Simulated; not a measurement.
This session for a ranking of conformers of C2H4F2S2, SMILES FC(F)(S)CS with the program through its Python package holds a mistake.

Notebook, run cell by cell (the value of a cell's last expression is shown):

**Cell 1**
```python
import dft as az
from rdkit import Chem
from rdkit.Chem import AllChem
```

**Cell 2**
```python
rd = Chem.AddHs(Chem.MolFromSmiles("FC(F)(S)CS"))
ids = list(AllChem.EmbedMultipleConfs(rd, numConfs=20, randomSeed=294, pruneRmsThresh=0.4))
field = [energy for _, energy in AllChem.MMFFOptimizeMoleculeConfs(rd)]
distinct = {round(e, 2): i for i, e in zip(ids, field)}
chosen = sorted(distinct.items())[:5]
found = []
for force_field, index in chosen:
    mol = az.Crystal.molecule()
    for atom, xyz in zip(rd.GetAtoms(), rd.GetConformer(index).GetPositions()):
        mol = mol.atom(atom.GetSymbol(), xyz.round(5).tolist())
    setup = (
        mol.calculation()
        .basis(gaussian="def2-SVP")
        .functional("pbe0")
        .basis(500)
    )
    found.append(setup.run(threads=1).report["free_energy_ev"])
print("conformer   MMFF (kcal/mol)   this level (kJ/mol)")
for (force_field, index), e in zip(chosen, found):
    print(f"{index:9d} {force_field - chosen[0][0]:17.2f} {96.485332 * (e - min(found)):17.3f}")
```
Output:
```text
Traceback (most recent call last):
  File "<cell 2>", line 17, in <module>
    found.append(setup.run(threads=1).report["free_energy_ev"])
                 ~~~~~~~~~^^^^^^^^^^^
  ...
dft.RefusalError: invalid value for `basis.gaussian`: such a run doesn't read basis.ecutwfc; remove what it names
```

Why does it end like this?

The fault: a plane-wave cutoff beside a Gaussian basis. The change:

```diff
--- before
+++ after
@@
         .functional("pbe0")
-        .basis(500)
     )
```

Notebook, run cell by cell (the value of a cell's last expression is shown):

(earlier cells as before)

```python
rd = Chem.AddHs(Chem.MolFromSmiles("FC(F)(S)CS"))
ids = list(AllChem.EmbedMultipleConfs(rd, numConfs=20, randomSeed=294, pruneRmsThresh=0.4))
field = [energy for _, energy in AllChem.MMFFOptimizeMoleculeConfs(rd)]
distinct = {round(e, 2): i for i, e in zip(ids, field)}
chosen = sorted(distinct.items())[:5]
found = []
for force_field, index in chosen:
    mol = az.Crystal.molecule()
    for atom, xyz in zip(rd.GetAtoms(), rd.GetConformer(index).GetPositions()):
        mol = mol.atom(atom.GetSymbol(), xyz.round(5).tolist())
    setup = (
        mol.calculation()
        .basis(gaussian="def2-SVP")
        .functional("pbe0")
    )
    found.append(setup.run(threads=1).report["free_energy_ev"])
print("conformer   MMFF (kcal/mol)   this level (kJ/mol)")
for (force_field, index), e in zip(chosen, found):
    print(f"{index:9d} {force_field - chosen[0][0]:17.2f} {96.485332 * (e - min(found)):17.3f}")
```

    conformer   MMFF (kcal/mol)   this level (kJ/mol)
            0              0.00             1.983
            2              0.11             0.000
            1              0.49             0.030

The conformers keep their force-field geometries. Run time: 14 s on 1 thread of Arm Neoverse V2 (shared host), peak memory 0.37 GiB.
